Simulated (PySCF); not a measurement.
# Ways to converge the SCF of LiSi (quartet), part 2 of 4

PySCF 2.14.0; each run moves one setting of the base script, with the edits that it forces. Earlier steps stand in the parts before.

### 4 Second-order solver on

Run 2 changes second-order solver: off → on.

Contents of input.py:

```python
from pyscf import gto, scf, mcscf, mrpt

mol = gto.M(
    atom='Li 0 0 0; Si 0 0 2.76',
    basis='jorge-dzp',
    charge=0,
    spin=3,
    verbose=4,
)
mf = scf.ROHF(mol)
mf = mf.newton()
mf.kernel()
mc = mcscf.CASSCF(mf, 5, 5)
mc.kernel()
mc.analyze()
mrpt.NEVPT(mc).kernel()
mf.dip_moment()
print('orbital energies (hartree):', mf.mo_energy[..., max(0, mol.nelec[1]-3):mol.nelec[0]+3].round(4))
```

Run with:

```
OMP_NUM_THREADS=1 python input.py
```

What it wrote:

```text
[... 7 set-up lines left out, the same as in an earlier log ...]
[INPUT] symmetry False subgroup None
[... 12 set-up lines left out, the same as in an earlier log ...]
******** <class 'pyscf.soscf.newton_ah.SecondOrderROHF'> ********
method = SecondOrderROHF
[... 13 set-up lines left out, the same as in an earlier log ...]
******** <class 'pyscf.scf.rohf.ROHF'> Newton solver flags ********
SCF tol = 1e-09
conv_tol_grad = None
max. SCF cycles = 50
[... 2 set-up lines left out, the same as in an earlier log ...]
max_cycle_inner = 12
max_stepsize = 0.05
ah_start_tol = 1e+09
ah_level_shift = 0
ah_conv_tol = 1e-12
ah_lindep = 1e-14
ah_start_cycle = 1
ah_max_cycle = 40
ah_grad_trust_region = 2.5
kf_interval = 4
kf_trust_region = 5
canonicalization = True
Set conv_tol_grad to 3.16228e-05
  HOMO = -0.0692465622353212  LUMO = -0.0152974765888656  gap/eV = 1.46803
Initial guess E= -296.302257480352  |g|= 0.0880133
macro= 0  E= -296.318110842997  delta_E= -0.0158534  |g|= 0.00394103  4 KF 16 JK
macro= 1  E= -296.318111744463  delta_E= -9.01465e-07  |g|= 8.09878e-05  2 KF 9 JK
macro= 2  E= -296.318111744465  delta_E= -2.50111e-12  |g|= 4.129e-06  1 KF 2 JK
Canonicalize SCF orbitals
macro X = 3  E=-296.318111744465  |g|= 4.129e-06  total 8 KF 31 JK
converged SCF energy = -296.318111744465

******** <class 'pyscf.mcscf.mc1step.CASSCF'> ********
CAS (4e+1e, 5o), ncore = 6, nvir = 28
max_cycle_macro = 50
max_cycle_micro = 4
conv_tol = 1e-07
conv_tol_grad = None
orbital rotation max_stepsize = 0.02
orbital rotation threshold for CI restart = 0.01
augmented hessian ah_max_cycle = 30
augmented hessian ah_conv_tol = 1e-12
augmented hessian ah_linear dependence = 1e-14
augmented hessian ah_level shift = 1e-08
augmented hessian ah_start_tol = 2.5
augmented hessian ah_start_cycle = 3
augmented hessian ah_grad_trust_region = 3
kf_trust_region = 3
kf_interval = 4
ci_response_space = 4
ci_grad_trust_region = 3
with_dep4 0
natorb = False
canonicalization = True
sorting_mo_energy = False
ao2mo_level = 2
internal_rotation = False
******** <class 'pyscf.fci.direct_spin1.FCISolver'> ********
max. cycles = 50
conv_tol = 1e-08
davidson only = False
linear dependence = 1e-12
level shift = 0.001
max iter space = 12
nroots = 1
pspace_size = 400
spin = None
CASCI E = -296.318549502260  S^2 = 3.7500000
Set conv_tol_grad to 0.000316228
macro iter   1 ( 21 JK    4 micro), CASSCF E = -296.323275257389  dE = -4.72575513e-03  S^2 = 3.7500000
               |grad[o]|=0.00219  |grad[c]|=0.0105  |ddm|=0.0176  |maxRot[o]|=0.306
macro iter   2 ( 21 JK    4 micro), CASSCF E = -296.328366542173  dE = -5.09128478e-03  S^2 = 3.7500000
               |grad[o]|=0.00851  |grad[c]|=0.00594  |ddm|=0.0169  |maxRot[o]|=0.306
macro iter   3 ( 16 JK    4 micro), CASSCF E = -296.329445604940  dE = -1.07906277e-03  S^2 = 3.7500000
               |grad[o]|=0.00507  |grad[c]|=0.00237  |ddm|=0.00962  |maxRot[o]|=0.206
macro iter   4 ( 10 JK    4 micro), CASSCF E = -296.329451695975  dE = -6.09103523e-06  S^2 = 3.7500000
               |grad[o]|=0.000866  |grad[c]|=0.000126  |ddm|=0.00327  |maxRot[o]|=0.0123
macro iter   5 (  3 JK    1 micro), CASSCF E = -296.329451701514  dE = -5.53859536e-09  S^2 = 3.7500000
               |grad[o]|=3.49e-05  |grad[c]|=3.34e-05  |ddm|=6.84e-05  |maxRot[o]|=0.000149
1-step CASSCF converged in   5 macro ( 71 JK  17 micro) steps
CASSCF canonicalization
Density matrix diagonal elements [1.97878552 0.99993057 1.         1.         0.02128391]
CASSCF energy = -296.329451701514
CASCI E = -296.329451701514  E(CI) = -4.68958261377378  S^2 = 3.7500000
Natural occ [1.97890964 1.         1.         0.99999168 0.02109867]
Natural orbital (expansion on meta-Lowdin AOs) in CAS space
               #1        #2        #3        #4        #5
0 Li 1s         -0.00512  -0.00000   0.00000   0.00537  -0.00262
0 Li 2s         -0.25353  -0.00000   0.00000   0.39147  -0.35694
0 Li 3s          0.00836   0.00000  -0.00000  -0.04301   0.20769
0 Li 4s         -0.00674  -0.00000   0.00000   0.04310  -0.18934
0 Li 2px        -0.00000  -0.00111   0.16669  -0.00000   0.00000
0 Li 2py         0.00000   0.16669   0.00111   0.00000  -0.00000
0 Li 2pz         0.06107   0.00000  -0.00000  -0.11706   0.26277
0 Li 3px         0.00000   0.00005  -0.00749   0.00000   0.00000
0 Li 3py        -0.00000  -0.00749  -0.00005  -0.00000   0.00000
0 Li 3pz        -0.01537  -0.00000   0.00000   0.07934  -0.25741
0 Li 3dxy       -0.00000  -0.00000   0.00000  -0.00000   0.00000
0 Li 3dyz       -0.00000   0.04488   0.00030   0.00000  -0.00000
0 Li 3dz^2       0.00285  -0.00000   0.00000   0.00711   0.05450
0 Li 3dxz        0.00000  -0.00030   0.04488  -0.00000   0.00000
0 Li 3dx2-y2     0.00000  -0.00000  -0.00000  -0.00000   0.00000
1 Si 1s         -0.00030  -0.00000   0.00000   0.00002  -0.00003
1 Si 2s         -0.02271   0.00000  -0.00000  -0.00194   0.00074
1 Si 3s          0.96099  -0.00000   0.00000   0.17830  -0.11240
1 Si 4s         -0.04306  -0.00000  -0.00000   0.01551   0.05885
1 Si 5s         -0.00939  -0.00000   0.00000   0.00574   0.02026
1 Si 6s         -0.01790  -0.00000   0.00000   0.00610   0.01667
1 Si 7s         -0.00031  -0.00000   0.00000   0.00060   0.00624
1 Si 2px        -0.00000   0.00001  -0.00106   0.00000   0.00000
1 Si 2py         0.00000  -0.00106  -0.00001  -0.00000  -0.00000
1 Si 2pz         0.00483   0.00000   0.00000  -0.00109  -0.00053
1 Si 3px         0.00000  -0.00652   0.97869  -0.00000  -0.00000
1 Si 3py         0.00000   0.97869   0.00652   0.00000   0.00000
1 Si 3pz        -0.06828  -0.00000   0.00000   0.88532   0.30716
1 Si 4px        -0.00000   0.00070  -0.10477   0.00000  -0.00000
1 Si 4py        -0.00000  -0.10477  -0.00070  -0.00000   0.00000
1 Si 4pz         0.00734   0.00000  -0.00000  -0.06268   0.07244
1 Si 5px        -0.00000   0.00001  -0.00171   0.00000  -0.00000
1 Si 5py        -0.00000  -0.00171  -0.00001  -0.00000   0.00000
1 Si 5pz         0.00265   0.00000  -0.00000  -0.00797   0.01846
1 Si 3dxy       -0.00000  -0.00000  -0.00000   0.00000   0.00000
1 Si 3dyz        0.00000  -0.03589  -0.00024  -0.00000   0.00000
1 Si 3dz^2       0.02421   0.00000  -0.00000  -0.05547   0.73387
1 Si 3dxz       -0.00000   0.00024  -0.03589   0.00000  -0.00000
1 Si 3dx2-y2    -0.00000   0.00000   0.00000  -0.00000   0.00000
<mo_coeff-mcscf|mo_coeff-hf>  1      1        0.99999999
<mo_coeff-mcscf|mo_coeff-hf>  2      2        0.99998362
<mo_coeff-mcscf|mo_coeff-hf>  3      4        0.99995164
<mo_coeff-mcscf|mo_coeff-hf>  4      5        0.99995164
<mo_coeff-mcscf|mo_coeff-hf>  5      3        0.99998923
<mo_coeff-mcscf|mo_coeff-hf>  6      6        0.99999985
<mo_coeff-mcscf|mo_coeff-hf>  7      7        0.99996906
<mo_coeff-mcscf|mo_coeff-hf>  8      8        0.99985363
<mo_coeff-mcscf|mo_coeff-hf>  9      9        0.99994795
<mo_coeff-mcscf|mo_coeff-hf>  10     10       0.99994795
<mo_coeff-mcscf|mo_coeff-hf>  11     18       0.58096023
<mo_coeff-mcscf|mo_coeff-hf>  11     23       0.49956156
<mo_coeff-mcscf|mo_coeff-hf>  11     24      -0.44953624
<mo_coeff-mcscf|mo_coeff-hf>  12     11      -0.97258030
<mo_coeff-mcscf|mo_coeff-hf>  13     12       0.99414084
<mo_coeff-mcscf|mo_coeff-hf>  14     13       0.99414084
<mo_coeff-mcscf|mo_coeff-hf>  15     14       0.99313858
<mo_coeff-mcscf|mo_coeff-hf>  16     15       0.94107175
<mo_coeff-mcscf|mo_coeff-hf>  17     16       0.94107175
<mo_coeff-mcscf|mo_coeff-hf>  18     17       0.98702023
<mo_coeff-mcscf|mo_coeff-hf>  19     19       0.93485486
<mo_coeff-mcscf|mo_coeff-hf>  20     20       0.93485486
<mo_coeff-mcscf|mo_coeff-hf>  21     18      -0.70763460
<mo_coeff-mcscf|mo_coeff-hf>  21     23       0.68136431
<mo_coeff-mcscf|mo_coeff-hf>  22     21       0.94632649
<mo_coeff-mcscf|mo_coeff-hf>  23     22       0.94632649
<mo_coeff-mcscf|mo_coeff-hf>  24     23       0.48771207
<mo_coeff-mcscf|mo_coeff-hf>  24     24       0.80974329
<mo_coeff-mcscf|mo_coeff-hf>  25     25       0.94315660
<mo_coeff-mcscf|mo_coeff-hf>  26     26       0.94315660
<mo_coeff-mcscf|mo_coeff-hf>  27     27       0.97672612
<mo_coeff-mcscf|mo_coeff-hf>  28     28      -0.43412334
<mo_coeff-mcscf|mo_coeff-hf>  28     29       0.90085337
<mo_coeff-mcscf|mo_coeff-hf>  29     28       0.90085337
<mo_coeff-mcscf|mo_coeff-hf>  29     29       0.43412334
<mo_coeff-mcscf|mo_coeff-hf>  30     30       0.96576883
<mo_coeff-mcscf|mo_coeff-hf>  31     31       0.96576883
<mo_coeff-mcscf|mo_coeff-hf>  32     32       0.92349755
<mo_coeff-mcscf|mo_coeff-hf>  33     33       0.99995820
<mo_coeff-mcscf|mo_coeff-hf>  34     34       0.99813294
<mo_coeff-mcscf|mo_coeff-hf>  35     35       0.99813294
<mo_coeff-mcscf|mo_coeff-hf>  36     36       0.99988893
<mo_coeff-mcscf|mo_coeff-hf>  37     37       0.99999976
<mo_coeff-mcscf|mo_coeff-hf>  38     38       1.00000000
<mo_coeff-mcscf|mo_coeff-hf>  39     39       1.00000000
** Largest CI components **
  [alpha occ-orbitals] [beta occ-orbitals]            CI coefficient
  [0 1 2 3]            [0]                             0.990069561442
  [0 2 3 4]            [1]                            -0.107582637159
 ** Mulliken pop on meta-lowdin orthogonal AOs  **
 ** Mulliken pop  **
pop of  0 Li 1s           1.99974
pop of  0 Li 2s           0.28350
pop of  0 Li 3s           0.00290
pop of  0 Li 4s           0.00270
pop of  0 Li 2px          0.02779
pop of  0 Li 2py          0.02779
pop of  0 Li 2pz          0.02255
pop of  0 Li 3px          0.00006
pop of  0 Li 3py          0.00006
pop of  0 Li 3pz          0.00817
pop of  0 Li 3dxy         0.00000
pop of  0 Li 3dyz         0.00201
pop of  0 Li 3dz^2        0.00013
pop of  0 Li 3dxz         0.00201
pop of  0 Li 3dx2-y2      0.00000
pop of  1 Si 1s           1.99996
pop of  1 Si 2s           1.99993
pop of  1 Si 3s           1.86060
pop of  1 Si 4s           0.00404
pop of  1 Si 5s           0.00022
pop of  1 Si 6s           0.00071
pop of  1 Si 7s           0.00001
pop of  1 Si 2px          2.00000
pop of  1 Si 2py          2.00000
pop of  1 Si 2pz          1.99999
pop of  1 Si 3px          0.95788
pop of  1 Si 3py          0.95788
pop of  1 Si 3pz          0.79501
pop of  1 Si 4px          0.01098
pop of  1 Si 4py          0.01098
pop of  1 Si 4pz          0.00415
pop of  1 Si 5px          0.00000
pop of  1 Si 5py          0.00000
pop of  1 Si 5pz          0.00009
pop of  1 Si 3dxy         0.00000
pop of  1 Si 3dyz         0.00129
pop of  1 Si 3dz^2        0.01560
pop of  1 Si 3dxz         0.00129
pop of  1 Si 3dx2-y2      0.00000
 ** Mulliken atomic charges  **
charge of    0Li =      0.62059
charge of    1Si =     -0.62059
Mulliken spin population analysis on meta-Lowdin AOs:
 ** Mulliken pop on meta-lowdin orthogonal AOs  **
 ** Mulliken pop  **
pop of  0 Li 1s           0.00003
pop of  0 Li 2s           0.15411
pop of  0 Li 3s           0.00263
pop of  0 Li 4s           0.00251
pop of  0 Li 2px          0.02762
pop of  0 Li 2py          0.02762
pop of  0 Li 2pz          0.01483
pop of  0 Li 3px          0.00006
pop of  0 Li 3py          0.00006
pop of  0 Li 3pz          0.00747
pop of  0 Li 3dxy         0.00000
pop of  0 Li 3dyz         0.00200
pop of  0 Li 3dz^2        0.00010
pop of  0 Li 3dxz         0.00200
pop of  0 Li 3dx2-y2      0.00000
pop of  1 Si 1s           0.00000
pop of  1 Si 2s           0.00001
pop of  1 Si 3s           0.04760
pop of  1 Si 4s           0.00035
pop of  1 Si 5s           0.00004
pop of  1 Si 6s           0.00005
pop of  1 Si 7s           0.00000
pop of  1 Si 2px          0.00000
pop of  1 Si 2py          0.00000
pop of  1 Si 2pz          0.00000
pop of  1 Si 3px          0.95193
pop of  1 Si 3py          0.95193
pop of  1 Si 3pz          0.76583
pop of  1 Si 4px          0.01091
pop of  1 Si 4py          0.01091
pop of  1 Si 4pz          0.00396
pop of  1 Si 5px          0.00000
pop of  1 Si 5py          0.00000
pop of  1 Si 5pz          0.00007
pop of  1 Si 3dxy         0.00000
pop of  1 Si 3dyz         0.00128
pop of  1 Si 3dz^2        0.01281
pop of  1 Si 3dxz         0.00128
pop of  1 Si 3dx2-y2      0.00000
 ** Mulliken atomic charges  **
charge of    0Li =      2.75897
charge of    1Si =     11.24103
spop of 0 Li 1s         0.00003
spop of 0 Li 2s         0.15411
spop of 0 Li 3s         0.00263
spop of 0 Li 4s         0.00251
spop of 0 Li 2px        0.02762
spop of 0 Li 2py        0.02762
spop of 0 Li 2pz        0.01483
spop of 0 Li 3px        0.00006
spop of 0 Li 3py        0.00006
spop of 0 Li 3pz        0.00747
spop of 0 Li 3dxy       0.00000
spop of 0 Li 3dyz       0.00200
spop of 0 Li 3dz^2      0.00010
spop of 0 Li 3dxz       0.00200
spop of 0 Li 3dx2-y2    0.00000
spop of 1 Si 1s         0.00000
spop of 1 Si 2s         0.00001
spop of 1 Si 3s         0.04760
spop of 1 Si 4s         0.00035
spop of 1 Si 5s         0.00004
spop of 1 Si 6s         0.00005
spop of 1 Si 7s         0.00000
spop of 1 Si 2px        0.00000
spop of 1 Si 2py        0.00000
spop of 1 Si 2pz        0.00000
spop of 1 Si 3px        0.95193
spop of 1 Si 3py        0.95193
spop of 1 Si 3pz        0.76583
spop of 1 Si 4px        0.01091
spop of 1 Si 4py        0.01091
spop of 1 Si 4pz        0.00396
spop of 1 Si 5px        0.00000
spop of 1 Si 5py        0.00000
spop of 1 Si 5pz        0.00007
spop of 1 Si 3dxy       0.00000
spop of 1 Si 3dyz       0.00128
spop of 1 Si 3dz^2      0.01281
spop of 1 Si 3dxz       0.00128
spop of 1 Si 3dx2-y2    0.00000
Mulliken atomic spins:
spin of  0Li =      0.24103
spin of  1Si =      2.75897

******** <class 'pyscf.mrpt.nevpt2.NEVPT'> ********
NEVPT2 (4e+1e, 5o), ncore = 6, nvir = 28
root = 0
Natural occ [1.97890964 1.         1.         0.99999168 0.02109867]
Natural orbital (expansion on meta-Lowdin AOs) in CAS space
               #1        #2        #3        #4        #5
0 Li 1s         -0.00512  -0.00000   0.00000   0.00537  -0.00262
0 Li 2s         -0.25353  -0.00000   0.00000   0.39147  -0.35694
0 Li 3s          0.00836   0.00000  -0.00000  -0.04301   0.20769
0 Li 4s         -0.00674  -0.00000   0.00000   0.04310  -0.18934
0 Li 2px        -0.00000  -0.00111   0.16669  -0.00000   0.00000
0 Li 2py         0.00000   0.16669   0.00111   0.00000  -0.00000
0 Li 2pz         0.06107   0.00000  -0.00000  -0.11706   0.26277
0 Li 3px         0.00000   0.00005  -0.00749   0.00000   0.00000
0 Li 3py        -0.00000  -0.00749  -0.00005  -0.00000   0.00000
0 Li 3pz        -0.01537  -0.00000   0.00000   0.07934  -0.25741
0 Li 3dxy       -0.00000  -0.00000   0.00000  -0.00000   0.00000
0 Li 3dyz       -0.00000   0.04488   0.00030   0.00000  -0.00000
0 Li 3dz^2       0.00285  -0.00000   0.00000   0.00711   0.05450
0 Li 3dxz        0.00000  -0.00030   0.04488  -0.00000   0.00000
0 Li 3dx2-y2     0.00000  -0.00000  -0.00000  -0.00000   0.00000
1 Si 1s         -0.00030  -0.00000   0.00000   0.00002  -0.00003
1 Si 2s         -0.02271   0.00000  -0.00000  -0.00194   0.00074
1 Si 3s          0.96099  -0.00000   0.00000   0.17830  -0.11240
1 Si 4s         -0.04306  -0.00000  -0.00000   0.01551   0.05885
1 Si 5s         -0.00939  -0.00000   0.00000   0.00574   0.02026
1 Si 6s         -0.01790  -0.00000   0.00000   0.00610   0.01667
1 Si 7s         -0.00031  -0.00000   0.00000   0.00060   0.00624
1 Si 2px        -0.00000   0.00001  -0.00106   0.00000   0.00000
1 Si 2py         0.00000  -0.00106  -0.00001  -0.00000  -0.00000
1 Si 2pz         0.00483   0.00000   0.00000  -0.00109  -0.00053
1 Si 3px         0.00000  -0.00652   0.97869  -0.00000  -0.00000
1 Si 3py         0.00000   0.97869   0.00652   0.00000   0.00000
1 Si 3pz        -0.06828  -0.00000   0.00000   0.88532   0.30716
1 Si 4px        -0.00000   0.00070  -0.10477   0.00000  -0.00000
1 Si 4py        -0.00000  -0.10477  -0.00070  -0.00000   0.00000
1 Si 4pz         0.00734   0.00000  -0.00000  -0.06268   0.07244
1 Si 5px        -0.00000   0.00001  -0.00171   0.00000  -0.00000
1 Si 5py        -0.00000  -0.00171  -0.00001  -0.00000   0.00000
1 Si 5pz         0.00265   0.00000  -0.00000  -0.00797   0.01846
1 Si 3dxy       -0.00000  -0.00000  -0.00000   0.00000   0.00000
1 Si 3dyz        0.00000  -0.03589  -0.00024  -0.00000   0.00000
1 Si 3dz^2       0.02421   0.00000  -0.00000  -0.05547   0.73387
1 Si 3dxz       -0.00000   0.00024  -0.03589   0.00000  -0.00000
1 Si 3dx2-y2    -0.00000   0.00000   0.00000  -0.00000   0.00000
<CAS-nat-orb|mo-hf>  7      7        0.99992101
<CAS-nat-orb|mo-hf>  8      9        0.99501893
<CAS-nat-orb|mo-hf>  9      10       0.99501893
<CAS-nat-orb|mo-hf>  10     8        0.99988167
<CAS-nat-orb|mo-hf>  11     18       0.58093806
<CAS-nat-orb|mo-hf>  11     23       0.49948462
<CAS-nat-orb|mo-hf>  11     24      -0.44961056
Sr    (-1)',   E = -0.02892086692662
Si    (+1)',   E = -0.00003844046287
Sijrs (0)  ,   E = -0.07353804797732
Sijr  (+1) ,   E = -0.00587300137757
Srsi  (-1) ,   E = -0.00662861126110
Srs   (-2) ,   E = -0.02206208095771
Sij   (+2) ,   E = -0.00013978099148
Sir   (0)' ,   E = -0.00133080140915
Nevpt2 Energy = -0.138531631363821
Dipole moment(X, Y, Z, Debye): -0.00000,  0.00000, -7.73307
orbital energies (hartree): [-4.1695 -2.5249 -0.4811 -0.0916 -0.0577 -0.0577 -0.01    0.0413  0.0413]
```

It took 2.8 s on 1 thread of Arm Neoverse N1, shared host.

Outcome: E(SCF) = -296.318112 Eh (no change), 3 macro-iterations, E(CAS) − E(SCF) = -0.01134 Eh, NEVPT2 = -0.13853 Eh, μ = 7.73 D (of the SCF density).

Natural occupations of the active orbitals: 1.98, 1.00, 1.00, 1.00, 0.02. All lie within 0.1 of a whole number.

[end of part 2 of 4]
